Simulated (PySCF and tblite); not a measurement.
C₄H₁₀S, numbered as in [CH3:1][CH2:2][CH2:3][CH2:4][SH:5].

Level: PBE0-D3(BJ)/def2-SVP (IEF-PCM, chloroform)//GFN2-xTB, thermal terms from GFN2-xTB, symmetry numbers and mirror pairs counted. Conformers within 3 kcal/mol (GFN2-xTB free energy) were kept, 7 at most. GIAO shieldings: wB97X-D/pcSseg-1 (IEF-PCM, chloroform). Shifts are against TMS (¹H), TMS (¹³C) at the same level. Programs: PySCF with density fitting and tblite.

Torsions listed: C1–C2–C3–C4, C2–C3–C4–S5, C3–C4–S5–H5. Of a mirror pair one member is shown.

```csv
conformer,shape,weight %,dipole D
1,"-179°, 63°, 60°",22.6,1.95
2,"175°, 69°, -70°",21.9,2.00
3,"180°, -177°, -60°",20.3,2.10
4,"70°, 62°, 60°",13.9,1.96
5,"-68°, -179°, 60°",8.3,2.11
```

Not shown: 2 more, 13.0 % in all.

Task: How do the computed shifts compare with measured ones?

Result: 
| nucleus | signal | leading conformer | average | measured | medium |
| --- | --- | --- | --- | --- | --- |
| ¹H | H1 | 1.02 | 1.01 | 0.92 | not stated per compound (mostly CDCl3 or CCl4) |
| ¹H | H2 | 1.62 | 1.44 | 1.43 | not stated per compound (mostly CDCl3 or CCl4) |
| ¹H | H3 | 1.38 | 1.46 | 1.59 | not stated per compound (mostly CDCl3 or CCl4) |
| ¹H | H4 | 2.57 | 2.53 | 2.52 | not stated per compound (mostly CDCl3 or CCl4) |

Measured values: Pretsch, Buehlmann, Badertscher, Structure Determination of Organic Compounds, 4th ed. (2009). Mean difference for ¹H: -0.01 ppm, scatter 0.08 ppm. The computed shifts are unscaled and lack vibrational corrections.

Cost: the calculation behind this (15 atoms in its input) took 7 min of wall time on one thread of Intel Xeon Platinum 8259CL. The host was shared with other jobs, which can slow a run.
